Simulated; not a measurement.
The input, for the program:

```yaml
crystal:
  periodic: [false, false, false]
  atoms:
    - {symbol: Al, position_ang: [0.000000, 1.743795, 0.031076]}
    - {symbol: Ga, position_ang: [0.000000, -0.301539, 1.392894]}
    - {symbol: Ga, position_ang: [0.000000, -0.353844, -1.442415]}
    - {symbol: H, position_ang: [0.000000, -1.344351, 2.593686]}
basis:
  gaussian: {orbitals: STO-3G}
magnetization: {spin_polarized: true, initial_magnetization: 3}
correlation: {method: mp2, electrons: all}
```

```sh
$ dft run in.yaml --threads 1 --pin off --events-out ev --progress --plain --max-ram 2393MiB
```

(1) How does this run end?

## Answers

(1) Refused. The input was made wrong on purpose (multiplicity of wrong parity), so the run isn't a sound calculation of what was asked.
```
Error: a molecule whose nuclei and cores have a total charge of 76 cannot have a net charge of 0 together with 3 unpaired electrons
```

Time and hardware: the MP2/STO-3G run behind this (4 atoms in its input) lasted 0.03 s of wall time on one thread of AMD EPYC 9R45. The host was shared, and the program was a development build.
